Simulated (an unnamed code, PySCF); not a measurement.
Gas-phase enthalpy of formation at 298 K, by the atomisation route, of CC(F)(F)F (SMILES; C2H3F3, 1,1,1-trifluoroethane). Structures are relaxed separately at B3LYP-D3(BJ)/def2-TZVP in the unnamed code. Correlated levels leave the core frozen unless marked. UHF or UKS for open shells. Spin-orbit coupling is left out. No relativistic terms. Basis-set limits of correlation are two-point, X^-3; Hartree-Fock from the larger set (for Q and 5 zeta extrapolated as (X+1)exp(-9√X)). Thermal terms are rigid-rotor harmonic-oscillator values from B3LYP-D3(BJ) frequencies (PySCF) at 298.15 K and 1 atm. 1 Eh = 627.5095 kcal/mol.

```
species    count  E, CCSD(T)/CBS(cc-pVQZ,cc-pV5Z) (unnamed code) (Eh)  E, PBE/def2-TZVPD (unnamed code) (Eh)  measured ΔHf at 0 K (kcal/mol)  H(298) - H(0) of the element (kcal/mol)
---------  -----  ---------------------------------------------  -------------------------------  ------------------------------  ---------------------------------------
CC(F)(F)F      1                                     -377.29887                       -377.35099                               -                                        -
C atom         2                                      -37.78969                        -37.79605                          169.98                                     0.25
F atom         3                                      -99.66950                        -99.67049                           18.47                                     1.05
H atom         3                                       -0.50000                         -0.49962                           51.63                                     1.01
```

Molecule: zero-point energy 32.70, H(298) - H(0) 3.62 kcal/mol. The route leaves out scalar relativity and anharmonic zero-point terms, the atoms' spin-orbit terms, and in the frozen-core level the core correlation. Atomic data: G2/97 table in ASE.

Measured: -178.0 kcal/mol (CRC Handbook, as tabulated in the package chemicals). This is an older compilation, not checked against later work.

Q: Work out De, D0 and ΔHf at 0 and 298 K at both levels, and their errors against the measured value.

A: 
The atoms' values sum to 550.26 (0 K) and 6.68 (thermal), in kcal/mol.
- CCSD(T)/CBS(cc-pVQZ,cc-pV5Z): De = 759.91; D0 = 759.91 - 32.70 = 727.21; ΔHf(0 K) = 550.26 - 727.21 = -176.95; ΔHf(298 K) = -176.95 + 3.62 - 6.68 = -180.01; error -2.0.
- PBE/def2-TZVPD: De = 783.48; D0 = 783.48 - 32.70 = 750.78; ΔHf(0 K) = 550.26 - 750.78 = -200.52; ΔHf(298 K) = -200.52 + 3.62 - 6.68 = -203.58; error -25.6.
